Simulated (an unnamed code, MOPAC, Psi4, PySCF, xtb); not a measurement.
Dimer: CH4O (SMILES CO) (first 6 atoms) with CH4O (SMILES CO); geometry from B3LYP-D3(BJ)/def2-TZVP, rigid monomers moved along the line of their centres of mass till O2···H12 is 1.71 Å.
(charge 0, multiplicity 1):
```xyz
12

C      0.3047    -0.5928    -0.1516
O     -0.6332     0.2390     0.5350
H      0.0647    -1.6530    -0.0359
H      1.2762    -0.4058     0.3010
H      0.3547    -0.3419    -1.2145
H     -1.5125     0.0886     0.1731
C      0.4730     0.4840     3.7327
O     -0.2173    -0.5447     3.0500
H      1.3828     0.7971     3.2052
H      0.7643     0.0933     4.7081
H     -0.1533     1.3702     3.8925
H     -0.4675    -0.2157     2.1717
```

Monomers are frozen at their geometry in the pair; levels with a basis set take the counterpoise correction. Rows marked so take none.

Frozen-core correlation. Rows in 6-31G* carry no dispersion term and start afresh at each structure (6-31G* with six Cartesian d functions). The state that PM6 reach isn't checked.

Run with the unnamed code (Gaussian basis) for Hartree–Fock, density functionals and correlated methods; MOPAC for PM6 (differences of heats of formation); Psi4 for SAPT; PySCF for 6-31G* rows; xtb for the GFN methods. Each number belongs to the level named beside it.

```json
[
 {"level": "PM6", "interaction energy (kcal/mol)": "-2.78"},
 {"level": "GFN2-xTB", "interaction energy (kcal/mol)": "-3.89"},
 {"level": "PBE/def2-TZVPPD", "interaction energy (kcal/mol)": "-4.28"},
 {"level": "B3LYP/6-31G*", "interaction energy (kcal/mol)": "-4.16"},
 {"level": "M06-2X/6-31G* (no counterpoise)", "interaction energy (kcal/mol)": "-7.67"},
 {"level": "wB97M-V/def2-TZVPPD", "interaction energy (kcal/mol)": "-4.92"},
 {"level": "SCS-MP2/aug-cc-pVDZ", "interaction energy (kcal/mol)": "-3.13"},
 {"level": "CCSD(T)/aug-cc-pVDZ", "interaction energy (kcal/mol)": "-3.90"},
 {"level": "SAPT0/jun-cc-pV(D+d)Z", "interaction energy (kcal/mol)": "[?]"}
]
```

Question: What belongs in the gaps?

Answer: 
- SAPT0/jun-cc-pV(D+d)Z, interaction energy (kcal/mol): -5.09

The unnamed code is an electronic-structure program.
